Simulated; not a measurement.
Gas-phase enthalpy of formation at 298 K, by the atomisation route, of CB(C)C (SMILES; C3H9B, trimethylborane). Geometries: B3LYP-D3(BJ)/def2-TZVP minima from the program. Correlated levels leave the core frozen unless marked. Open shells are spin-unrestricted. No spin-orbit coupling. No relativistic terms. CBS(X,Y): correlation extrapolated as X^-3; Hartree-Fock from the larger set. The bracket is a focal-point correction in the basis named. Thermal terms are rigid-rotor harmonic-oscillator values from B3LYP-D3(BJ) frequencies at 298.15 K and 1 atm. 1 Eh = 627.5095 kcal/mol.

| species | count | E, RI-MP2/CBS(aug-cc-pVTZ,aug-cc-pVQZ)+[CCSD(T)-MP2]/aug-cc-pVTZ (Eh) | E, PBE/def2-TZVPD (Eh) | measured ΔHf at 0 K (kcal/mol) | H(298) - H(0) of the element (kcal/mol) |
|---|---|---|---|---|---|
| CB(C)C | 1 | -144.39059 | -144.42813 | - | - |
| B atom | 1 | -24.60417 | -24.61015 | 136.20 | 0.29 |
| C atom | 3 | -37.79159 | -37.79605 | 169.98 | 0.25 |
| H atom | 9 | -0.49995 | -0.49962 | 51.63 | 1.01 |

Molecule: zero-point energy 70.50, H(298) - H(0) 5.08 kcal/mol. The route leaves out scalar relativity and anharmonic zero-point terms, the atoms' spin-orbit terms, and in the frozen-core level the core correlation. Atomic data: G2/97 table in ASE, which holds older values for B and Si.

Measured: -29.7 kcal/mol (CRC Handbook, as tabulated in the package chemicals). This is an older compilation, not checked against later work.

Problem. Work out De, D0 and ΔHf at 0 and 298 K at both levels, and their errors against the measured value.

Solution. 
The atoms' values sum to 1110.81 (0 K) and 10.13 (thermal), in kcal/mol.
- RI-MP2/CBS(aug-cc-pVTZ,aug-cc-pVQZ)+[CCSD(T)-MP2]/aug-cc-pVTZ: De = 1199.86; D0 = 1199.86 - 70.50 = 1129.36; ΔHf(0 K) = 1110.81 - 1129.36 = -18.55; ΔHf(298 K) = -18.55 + 5.08 - 10.13 = -23.60; error +6.1.
- PBE/def2-TZVPD: De = 1213.13; D0 = 1213.13 - 70.50 = 1142.63; ΔHf(0 K) = 1110.81 - 1142.63 = -31.82; ΔHf(298 K) = -31.82 + 5.08 - 10.13 = -36.87; error -7.2.
